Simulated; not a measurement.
**Nudged elastic band run: CH2AlN**

Input file:

```yaml
crystal:
  periodic: [false, false, false]
  atoms:
    - { symbol: "N", position_ang: [1.391654, -1.356833, 1.39781] }
    - { symbol: C, position_ang: [0.714546, -0.69799, 0.720752] }
    - { symbol: Al, position_ang: [-0.409237, 0.392512, -0.434891] }
    - { symbol: H, position_ang: [-1.633987, -0.321161, -1.125947] }
    - { symbol: H, position_ang: [-0.013076, 1.909772, -0.599123] }
basis:
  gaussian: { orbitals: def2-SVP }
hamiltonian:
  xc: pbe0
neb:
  order_check: false
  images: 7
  f_tol: 0.03
  max_iterations: 57
  final_atoms:
    - { symbol: "N", position_ang: [1.18522859, -1.92709354, 1.41998092] }
    - { symbol: C, position_ang: [0.67471504, -1.09962672, 0.79732096] }
    - { symbol: Al, position_ang: [-1.37289233, 2.2465121, -1.67663099] }
    - { symbol: H, position_ang: [0.19237811, -0.31720136, 0.20911211] }
    - { symbol: H, position_ang: [-0.6295294, 1.02370952, -0.79118199] }
  initial_path:
    images:
      - { positions_ang: [[1.391654, -1.356833, 1.39781], [0.714546, -0.69799, 0.720752], [-0.409237, 0.392512, -0.434891], [-1.633987, -0.321161, -1.125947], [-0.013076, 1.909772, -0.599123]] }
      - { positions_ang: [[1.28105929, -1.38607412, 1.35074113], [0.64091177, -0.69503661, 0.65162924], [-0.40885584, 0.43733209, -0.53194486], [-1.41538894, -0.39625255, -0.90682765], [-0.04782629, 1.9663312, -0.60499686]] }
      - { positions_ang: [[1.17046458, -1.41531525, 1.30367226], [0.56727754, -0.69208321, 0.58250647], [-0.40847467, 0.48215217, -0.62899872], [-1.19679087, -0.4713441, -0.6877083], [-0.08257658, 2.02289039, -0.61087072]] }
      - { positions_ang: [[1.05986987, -1.44455637, 1.25660339], [0.49364331, -0.68912982, 0.51338371], [-0.40809351, 0.52697226, -0.72605258], [-0.97819281, -0.54643565, -0.46858894], [-0.11732686, 2.07944959, -0.61674458]] }
      - { positions_ang: [[0.94927516, -1.4737975, 1.20953452], [0.42000908, -0.68617642, 0.44426094], [-0.40771234, 0.57179234, -0.82310644], [-0.75959475, -0.6215272, -0.24946959], [-0.15207715, 2.13600878, -0.62261843]] }
      - { positions_ang: [[1.00826352, -1.58712151, 1.26214612], [0.48368557, -0.789539, 0.53252595], [-0.64900734, 0.99047228, -1.03648758], [-0.52160153, -0.54544574, -0.13482417], [-0.27144021, 1.85793397, -0.66475932]] }
      - { positions_ang: [[1.06725188, -1.70044552, 1.31475772], [0.54736206, -0.89290157, 0.62079095], [-0.89030234, 1.40915222, -1.24986871], [-0.28360832, -0.46936428, -0.02017874], [-0.39080328, 1.57985915, -0.70690021]] }
      - { positions_ang: [[1.12624023, -1.81376953, 1.36736932], [0.61103855, -0.99626414, 0.70905595], [-1.13159734, 1.82783216, -1.46324985], [-0.0456151, -0.39328282, 0.09446668], [-0.51016634, 1.30178434, -0.7490411]] }
      - { positions_ang: [[1.18522859, -1.92709354, 1.41998092], [0.67471504, -1.09962672, 0.79732096], [-1.37289233, 2.2465121, -1.67663099], [0.19237811, -0.31720136, 0.20911211], [-0.6295294, 1.02370952, -0.79118199]] }
```

Launched with:

```bash
$ dft run input.yaml --threads 1 --pin off --max-ram 2048MiB --backend cpu --events-out ev --progress --plain --runs-dir out
```

Output, in part (warnings, iteration lines, the closing report on the highest movable image, with atoms numbered from 0):

```
NEB end point (image 0): max|allowed force component| = 1.414e-2 eV/Å (the criterion of neb.relax_end_points is 1.000e-2)
NEB end point (image 8): max|allowed force component| = 8.909e-3 eV/Å (the criterion of neb.relax_end_points is 1.000e-2)
NEB iter   1: max|band force component| = 5.976e1 eV/Å  barrier→ = 21.4235 eV  barrier← = 19.6478 eV  Δτ_max = 0.1947 Å  (208 SCF iters)
NEB iter   2: max|band force component| = 1.453e1 eV/Å  barrier→ = 6.1292 eV  barrier← = 4.3535 eV  Δτ_max = 0.2000 Å  (192 SCF iters)
NEB iter   3: max|band force component| = 9.094e0 eV/Å  barrier→ = 4.2725 eV  barrier← = 2.4968 eV  Δτ_max = 0.1996 Å  (195 SCF iters)
NEB iter   4: max|band force component| = 3.085e0 eV/Å  barrier→ = 3.1404 eV  barrier← = 1.3647 eV  Δτ_max = 0.1973 Å  (192 SCF iters)
NEB iter   5: max|band force component| = 3.106e0 eV/Å  barrier→ = 3.2176 eV  barrier← = 1.4419 eV  Δτ_max = 0.1020 Å  (187 SCF iters)
NEB iter   6: max|band force component| = 1.795e0 eV/Å  barrier→ = 3.2274 eV  barrier← = 1.4517 eV  Δτ_max = 0.1016 Å  (183 SCF iters)
NEB iter   7: max|band force component| = 1.509e0 eV/Å  barrier→ = 3.1342 eV  barrier← = 1.3585 eV  Δτ_max = 0.1012 Å  (180 SCF iters)
NEB iter   8: max|band force component| = 1.305e0 eV/Å  barrier→ = 2.9672 eV  barrier← = 1.1915 eV  Δτ_max = 0.0502 Å  (182 SCF iters)
NEB iter   9: max|band force component| = 8.519e-1 eV/Å  barrier→ = 2.8671 eV  barrier← = 1.0913 eV  Δτ_max = 0.0250 Å  (170 SCF iters)
NEB iter  10: max|band force component| = 6.738e-1 eV/Å  barrier→ = 2.8148 eV  barrier← = 1.0391 eV  Δτ_max = 0.0503 Å  (164 SCF iters)
NEB iter  11: max|band force component| = 1.033e0 eV/Å  barrier→ = 2.7467 eV  barrier← = 0.9710 eV  CI = image 3  Δτ_max = 0.1005 Å  (165 SCF iters)
NEB iter  12: max|band force component| = 8.013e-1 eV/Å  barrier→ = 2.9073 eV  barrier← = 1.1316 eV  CI = image 3  Δτ_max = 0.2000 Å  (183 SCF iters)
NEB iter  13: max|band force component| = 1.384e0 eV/Å  barrier→ = 3.2855 eV  barrier← = 1.5098 eV  CI = image 3  Δτ_max = 0.1004 Å  (186 SCF iters)
NEB iter  14: max|band force component| = 1.240e0 eV/Å  barrier→ = 3.3156 eV  barrier← = 1.5399 eV  CI = image 3  Δτ_max = 0.1992 Å  (175 SCF iters)
NEB iter  15: max|band force component| = 6.783e-1 eV/Å  barrier→ = 3.1082 eV  barrier← = 1.3325 eV  CI = image 3  Δτ_max = 0.1984 Å  (176 SCF iters)
NEB iter  16: max|band force component| = 3.462e-1 eV/Å  barrier→ = 3.1275 eV  barrier← = 1.3518 eV  CI = image 3  Δτ_max = 0.1941 Å  (178 SCF iters)
NEB iter  17: max|band force component| = 2.489e-1 eV/Å  barrier→ = 3.1200 eV  barrier← = 1.3443 eV  CI = image 3  Δτ_max = 0.1160 Å  (176 SCF iters)
NEB iter  18: max|band force component| = 2.469e-1 eV/Å  barrier→ = 3.1174 eV  barrier← = 1.3416 eV  CI = image 3  Δτ_max = 0.0585 Å  (164 SCF iters)
NEB iter  19: max|band force component| = 1.703e-1 eV/Å  barrier→ = 3.1145 eV  barrier← = 1.3388 eV  CI = image 3  Δτ_max = 0.0585 Å  (166 SCF iters)
NEB iter  20: max|band force component| = 6.714e-2 eV/Å  barrier→ = 3.1138 eV  barrier← = 1.3381 eV  CI = image 3  Δτ_max = 0.1171 Å  (163 SCF iters)
NEB iter  21: max|band force component| = 7.268e-2 eV/Å  barrier→ = 3.1137 eV  barrier← = 1.3379 eV  CI = image 3  Δτ_max = 0.0586 Å  (169 SCF iters)
NEB iter  22: max|band force component| = 6.344e-2 eV/Å  barrier→ = 3.1136 eV  barrier← = 1.3379 eV  CI = image 3  Δτ_max = 0.0583 Å  (161 SCF iters)
NEB iter  23: max|band force component| = 3.846e-2 eV/Å  barrier→ = 3.1136 eV  barrier← = 1.3379 eV  CI = image 3  Δτ_max = 0.0583 Å  (160 SCF iters)
NEB iter  24: max|band force component| = 5.041e-2 eV/Å  barrier→ = 3.1136 eV  barrier← = 1.3379 eV  CI = image 3  Δτ_max = 0.0291 Å  (149 SCF iters)
NEB iter  25: max|band force component| = 2.436e-2 eV/Å  barrier→ = 3.1136 eV  barrier← = 1.3379 eV  CI = image 3  Δτ_max = 0.0000 Å  (307 SCF iters)
Total energy: -9142.15687257 eV, -335.9680682906 hartree
Atom 0 at     0.981335    -1.332656     1.116571 Å, force    -0.000060     0.000343    -0.000266 eV/Å
Atom 1 at     0.418927    -0.544530     0.457055 Å, force     0.000129    -0.000311     0.000354 eV/Å
Atom 2 at    -0.825770     0.737479    -0.853566 Å, force     0.000248    -0.000116     0.000147 eV/Å
Atom 3 at    -0.726172    -0.827928    -0.280155 Å, force    -0.000238     0.000084    -0.000180 eV/Å
Atom 4 at     0.201580     1.893935    -0.481304 Å, force    -0.000078     0.000000    -0.000055 eV/Å
Dipole moment:    -0.427694     0.418416    -0.443375 e Å
```

The forces met the threshold. The profile has 2 maxima (images 3, 6) with wells between them (image 5): this band takes more than one step, which may be the mechanism or a detour left from its start path. Neighbouring images differ by up to 1.4 eV, so the band resolves the path poorly. A vibrational analysis at the climbing image gives one clearly imaginary mode, 929i cm⁻¹: a first-order saddle point. The orbitals stay closed-shell, which can raise the energy where a bond breaks towards radicals; this wasn't checked here.

Final band (atoms are numbered from 1 in the order of the input):

| image | path coordinate (Å) | energy (eV) | C2–Al3 (Å) | Al3–H4 (Å) | C2–H4 (Å) |
| --- | --- | --- | --- | --- | --- |
| 0 | 0.00 | 0.00 | 1.95 | 1.58 | 3.01 |
| 1 | 0.63 | 0.30 | 1.92 | 1.56 | 2.60 |
| 2 | 1.25 | 1.67 | 1.97 | 1.55 | 2.01 |
| 3 | 1.88 | 3.11 | 2.22 | 1.67 | 1.39 |
| 4 | 3.18 | 1.92 | 2.90 | 2.89 | 1.08 |
| 5 | 4.48 | 1.86 | 3.75 | 3.84 | 1.08 |
| 6 | 5.79 | 1.94 | 4.43 | 3.69 | 1.08 |
| 7 | 7.08 | 1.91 | 5.05 | 4.12 | 1.08 |
| 8 | 8.38 | 1.78 | 4.64 | 3.55 | 1.09 |

Time of the run: 8.7 min on 1 thread of Intel(R) Xeon(R) Processor @ 2.50GHz (Skylake/Cascade Lake), with other jobs on the host, peak memory 0.11 GiB.
